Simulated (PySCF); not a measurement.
Consider 2-methoxyethanol, `COCCO` (C3H8O2). Atom numbers as in the mapped SMILES `[CH3:1][O:2][CH2:3][CH2:4][OH:5]`.

Level of theory: ωB97X-D3(BJ)/ma-def2-TZVP single points in PySCF, grid level 2; every species was optimised with PBE0-D3(BJ)/def2-SVP. ωB97X-D3(BJ) is ωB97X-V with D3(BJ) in place of VV10. Thermal corrections: PBE0-D3(BJ)/def2-SVP frequencies, unscaled, ideal gas at 298.15 K and 1 bar, quasi-RRHO entropy.

Question: What are the vertical and the adiabatic ionisation energy for forming the radical cation?

Answer: 10.32 eV vertical and 9.35 eV adiabatic, the latter with zero-point energy.

Question: Where does the unpaired spin of the relaxed radical cation sit?

Answer: O2 (ether oxygen) 0.37, O5 (hydroxyl oxygen) 0.21, C4 (methylene carbon) 0.19, C3 (methylene carbon) 0.14 (intrinsic atomic orbital populations).

Question: What oxidation potential follows in DMSO (IEF-PCM), given that Fc+/Fc comes at 4.53 V absolute with this functional and basis?

Answer: In the gas phase ΔG of oxidation is 9.312 eV, and solvation is -21.9 kJ/mol for the parent and -259.1 kJ/mol for the product, so the absolute potential is 6.85 V, or 2.32 V against Fc+/Fc. Fc+/Fc in DMSO, 4.53 V, is ωB97X-D3(BJ)/ma-def2-TZVP on PBE0-D3(BJ)/def2-SVP structures with GFN2-xTB thermal terms. Benchmark calculations put it near 5.0 V in acetonitrile and DMSO, so it is about 0.5 V low, and the value against it can read up to that much too high. The solvent is electrostatics only, on gas-phase structures; the absolute scale refers to an electron at rest in vacuum.

Question: How far is −ε(HOMO) from the vertical value by ΔSCF?

Answer: −ε(HOMO) = 10.36 eV, which is 0.04 eV above the ΔSCF value.

The PySCF run behind this (13 atoms in its input) took 12 min on one thread of Arm Neoverse V1, with a peak memory of 0.8 GiB. The host was shared with other jobs, which can slow a run.
